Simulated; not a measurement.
# Relaxing ZnP₂

Theory: DFT PBE, scalar-relativistic, plane waves, PAW. Cutoff 420 eV, Γ-centred k mesh, Gaussian smearing, no spin polarisation in the final step.

A relaxed cell is given with its space group left out.

```xyz
9
Lattice="7.5995 0.0000 0.0000 -3.7998 6.5814 0.0000 0.0000 0.0000 3.2331" Properties=species:S:1:pos:R:3 pbc="T T T"
Zn    0.0000    4.3876    0.0000
Zn    3.7998    2.1938    0.0000
Zn    0.0000    0.0000    1.6165
P     2.1749    0.0000    0.0000
P     2.7123    4.6979    0.0000
P    -1.0874    1.8835    0.0000
P     3.7210    0.0000    1.6165
P     1.9393    3.3590    1.6165
P    -1.8605    3.2225    1.6165
```

The zero of energy is the elements' standard structures at the same level; no fitted shifts are applied.

(1) What space group does it have?

(2) How far does it lie from the elements in energy?

(3) Is it a metal?

Results:

(1) P-62m (No. 189). Conventional cell: a = 7.600 Å, c = 3.233 Å. 

(2) 0.26 eV/atom.

(3) Yes, bands cross the Fermi level on the 6×6×12 mesh.

The final run used a 6×6×12 mesh on its 9-atom cell and 0.10 eV smearing. For metals, differences of a few meV/atom aren't resolved. The cell came from a trial start, so ZnP₂ may not exist in this structure.

Cost: 3 runs of about 11 core-minutes in all, on AMD EPYC 7R43 (Zen 3) (shared hosts).